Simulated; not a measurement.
The input, for the program:

```yaml
crystal:
  periodic: [false, false, false]
  atoms:
    - {symbol: Ge, position_ang: [0.000000, 0.000000, 0.000000]}
    - {symbol: N, position_ang: [0.000000, 0.000000, 5.174000]}
basis:
  gaussian: {orbitals: 6-31G}
total_charge: 1
magnetization: {spin_polarized: true, initial_magnetization: 0}
hamiltonian: {xc: {name: revPBE}}
```

```sh
$ dft run in.yaml --threads 1 --pin off --events-out ev --progress --plain --max-ram 2393MiB
```

Log:

```
382 factors; integrals over basis functions are off by at most 6.2e-4 eV
mean field evaluation 1: about -57833.5317 eV, gradient 1.0e2 eV
mean field evaluation 2: about -57671.9477 eV, gradient 8.0e1 eV
mean field evaluation 4: about -57790.8075 eV, gradient 1.3e2 eV
mean field evaluation 8: about -57968.6174 eV, gradient 3.3e1 eV
mean field evaluation 16: about -57976.6126 eV, gradient 6.7e0 eV
mean field evaluation 32: about -57977.9648 eV, gradient 6.9e-4 eV
mean field evaluation 64: about -57977.9501 eV, gradient 3.1e-1 eV
mean field evaluation 96: about -57975.1412 eV, gradient 3.7e-3 eV
mean field evaluation 128: about -57976.4398 eV, gradient 9.9e-4 eV
mean field evaluation 160: about -57977.9521 eV, gradient 4.2e-2 eV
mean field evaluation 192: about -57977.8387 eV, gradient 8.5e-1 eV
mean field evaluation 224: about -57977.8774 eV, gradient 4.7e-4 eV
mean field evaluation 256: about -57977.9442 eV, gradient 3.0e-2 eV
mean field evaluation 288: about -57977.9641 eV, gradient 7.0e-2 eV
mean field evaluation 320: about -57977.9642 eV, gradient 5.7e-2 eV
mean field evaluation 352: about -57977.9652 eV, gradient 8.7e-2 eV
mean field evaluation 384: about -57977.8306 eV, gradient 3.1e0 eV
mean field evaluation 416: about -57977.9613 eV, gradient 8.6e-2 eV
mean field evaluation 448: about -57977.9543 eV, gradient 1.5e-1 eV
mean field evaluation 480: about -57977.9355 eV, gradient 5.3e-2 eV
mean field evaluation 512: about -57977.9393 eV, gradient 1.6e-4 eV
mean field -57977.96483748 eV, -2130.6509089015 hartree, gradient 1.5e-6 eV, S^2 2.000306; 23 other end points of the search recorded, 0 dependent functions left out
reference -57977.96488025 eV, -2130.6509104732 hartree; 19, 19 occupied and 19, 19 virtual orbitals, 382 factors
Total energy: -57977.96488025 eV, -2130.6509104732 hartree
```

Ran on 1 thread of Arm Neoverse V1, shared host: 27 s wall, 0.27 GiB peak host memory.
